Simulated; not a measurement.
Task: a geometry optimisation of C₃H₂ClNO, SMILES Clc1cnoc1, with the Python package of the program (0.2.0). Give the script and its output. Settings: CAM-B3LYP, cc-pVDZ basis, multiplicity 1.

The script, `opt_c3h2clno.py`:
```python
import warnings

import dft as az
import numpy as np
from rdkit import Chem
from rdkit.Chem import AllChem

BASIS_SET = "cc-pVDZ"
FUNCTIONAL = "CAM-B3LYP"

warnings.simplefilter("ignore", az.DeckWarning)

rd = Chem.AddHs(Chem.MolFromSmiles("Clc1cnoc1"))
AllChem.EmbedMolecule(rd, randomSeed=388)
AllChem.UFFOptimizeMolecule(rd)
geometry = az.Crystal.molecule()
for atom, xyz in zip(rd.GetAtoms(), rd.GetConformer().GetPositions()):
    geometry = geometry.atom(atom.GetSymbol(), xyz.round(5).tolist())

job = geometry.calculation()
job = job.basis(gaussian=BASIS_SET)
job = job.functional(FUNCTIONAL)
symbols = [site.symbol for site in geometry.cartesian_sites]
start = np.array([site.position_ang for site in geometry.cartesian_sites], dtype=float)
def progress(event):
    if event["event"] == "relax_step":
        row = event["data"]
        print(f"step {row['step']:3d}  E = {row['lagrangian_ev']:.6f} eV  max force {row['allowed_force_max_ev_ang']:.4f} eV/A")


report = job.relax(force_tolerance=0.005).session().plan().execute(on_event=progress).report
end = np.array(report["positions_ang"])

for key in ("converged", "free_energy_ev", "reference_energy_ev", "n_frozen", "n_occupied", "n_virtual"):
    print(f"{key:22s} {report[key]}")

print("bond        before    after (A)")
for i, j in [(0, 1), (1, 2), (1, 5), (2, 3), (2, 6), (3, 4), (4, 5), (5, 7)]:
    d0, d1 = (np.linalg.norm(xyz[i] - xyz[j]) for xyz in (start, end))
    print(f"{symbols[i]}{i}-{symbols[j]}{j}".ljust(10), f"{d0:8.4f} {d1:8.4f}")
for i, j, k in [(0, 1, 2), (0, 1, 5), (2, 1, 5), (1, 2, 3), (1, 2, 6), (3, 2, 6), (2, 3, 4), (3, 4, 5)]:
    u, v = end[i] - end[j], end[k] - end[j]
    print(f"angle {symbols[i]}{i}-{symbols[j]}{j}-{symbols[k]}{k}: {np.degrees(np.arccos(np.clip(u @ v / np.linalg.norm(u) / np.linalg.norm(v), -1, 1))):.2f} deg")

charges = report["charge_distribution"]
print("dipole moment", round(4.803205 * float(np.linalg.norm(charges["dipole_moment_e_ang"])), 3), "D")
print("Mulliken:", [(s, round(q, 3)) for s, q in zip(symbols, charges["mulliken_charges_e"])])
with open("c3h2clno_opt.xyz", "w") as handle:
    handle.write(f"{len(symbols)}\nrelaxed C3H2ClNO\n")
    handle.writelines(f"{s:2s} {x:11.6f} {y:11.6f} {z:11.6f}\n" for s, (x, y, z) in zip(symbols, end))
```

`python opt_c3h2clno.py` gives:
```text
step   1  E = -19198.749076 eV  max force 3.4043 eV/A
step   2  E = -19198.915300 eV  max force 1.7317 eV/A
step   3  E = -19198.995223 eV  max force 0.2531 eV/A
step   4  E = -19198.996604 eV  max force 0.0998 eV/A
step   5  E = -19198.996769 eV  max force 0.0089 eV/A
step   6  E = -19198.996778 eV  max force 0.0042 eV/A
converged              True
free_energy_ev         -19198.996882363714
reference_energy_ev    -19198.996882363714
n_frozen               0
n_occupied             [26, 26]
n_virtual              [72, 72]
bond        before    after (A)
Cl0-C1       1.7513   1.7194
C1-C2        1.3748   1.4221
C1-C5        1.3744   1.3570
C2-N3        1.3467   1.3047
C2-H6        1.0817   1.0877
N3-O4        1.3030   1.3761
O4-C5        1.3133   1.3374
C5-H7        1.0817   1.0856
angle Cl0-C1-C2: 127.73 deg
angle Cl0-C1-C5: 128.54 deg
angle C2-C1-C5: 103.73 deg
angle C1-C2-N3: 111.20 deg
angle C1-C2-H6: 128.75 deg
angle N3-C2-H6: 120.05 deg
angle C2-N3-O4: 106.03 deg
angle N3-O4-C5: 109.66 deg
dipole moment 1.506 D
Mulliken: [('Cl', -0.049), ('C', -0.241), ('C', 0.171), ('N', -0.079), ('O', -0.124), ('C', 0.253), ('H', 0.028), ('H', 0.041)]
```

File `c3h2clno_opt.xyz` afterwards:
```text
8
relaxed C3H2ClNO
Cl   -0.017885    2.411404   -0.058029
C     0.016213    0.692629   -0.090148
C    -1.088882   -0.200847   -0.036671
N    -0.693620   -1.443421   -0.082924
O     0.679232   -1.402462   -0.168337
C     1.092092   -0.130363   -0.172045
H    -2.149170    0.031179    0.033779
H     2.162000    0.041891   -0.236124
```

Total energies depend on the basis set; only differences at equal settings carry meaning. The end point is the stationary point reached from this start; no frequency run checks that it is a minimum, and the basis set is modest. Wall time of the script: 39 s on 1 thread of Arm Neoverse V1, with other jobs on the host, peak memory 0.37 GiB.

(Lines on the test bed's own set-up are left out of the output.)
